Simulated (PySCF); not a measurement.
Gas-phase reaction: 2 C4H8 (1-butene) ⇌ C4H6 (butadiene) + C4H10 (isobutane)

Method: PySCF energies (xtb for GFN2) plus ideal-gas RRHO corrections (1 bar). The comparison is the NASA 1993 polynomial table, which mixes measured and estimated data. † marks an energy on the PBE0/def2-TZVP geometry and frequencies; other levels use their own. MP2 freezes the core. 6-31G* has spherical d functions here. All species are closed-shell singlets. B3LYP is the form with VWN-RPA correlation. MP2 isn't extrapolated to the basis-set limit.

| level | ΔH°(298 K), kJ |
|---|---|
| table | -23.9 |
| B3LYP/6-31G* | ___ |
| B3LYP/def2-TZVP† | -25.5 |
| BLYP/def2-TZVP† | -27.9 |
| GFN2-xTB | ___ |
| MP2/def2-SVP† | -28.0 |
| MP2/def2-TZVPP† | ___ |
| PBE/def2-SVP | -25.1 |
| PBE0/def2-SVP† | -22.9 |
| LDA/def2-TZVP† | ___ |
| ωB97X-V/def2-TZVP† | -19.7 |

Question: Complete the blanks.

Answer: 
- B3LYP/6-31G*, ΔH°(298 K), kJ: -27.9
- GFN2-xTB, ΔH°(298 K), kJ: -27.4
- MP2/def2-TZVPP†, ΔH°(298 K), kJ: -26.2
- LDA/def2-TZVP†, ΔH°(298 K), kJ: -23.1
